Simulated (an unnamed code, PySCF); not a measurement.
Molecule: C₃H₇O, net charge 0, doublet state. It need not be the lowest isomer of its formula. 
Geometry from a B3LYP-D3(BJ)/def2-TZVP (unnamed code) optimisation:
```xyz
11

O      0.0206     1.3795    -0.0110
C     -0.0113     0.0189     0.2243
H      0.9198     1.7043     0.1107
C     -1.3468    -0.5681    -0.0515
C      1.2399    -0.7403    -0.0497
H     -1.5580    -0.6164    -1.1324
H      1.4614    -0.7956    -1.1292
H     -2.1355     0.0331     0.4041
H      2.1067    -0.2784     0.4343
H     -1.4108    -1.5833     0.3416
H      1.1619    -1.7630     0.3204
```
Charge 0, spin multiplicity 2.

Dipole moments at this geometry, in debye (magnitudes).

| level | program | dipole (D) |
|---|---|---|
| HF/def2-TZVPD | PySCF | 1.62 |
| revPBE/def2-TZVPD | unnamed code | 1.34 |
| r2SCAN/def2-TZVPD | PySCF | ___ |
| r2SCAN0/def2-TZVPD | unnamed code | 1.48 |
| wB97X-V/def2-TZVPD | unnamed code | ___ |

**Question.** Complete the blanks.

**Answer.** 
- r2SCAN/def2-TZVPD, dipole (D): 1.41
- wB97X-V/def2-TZVPD, dipole (D): 1.47
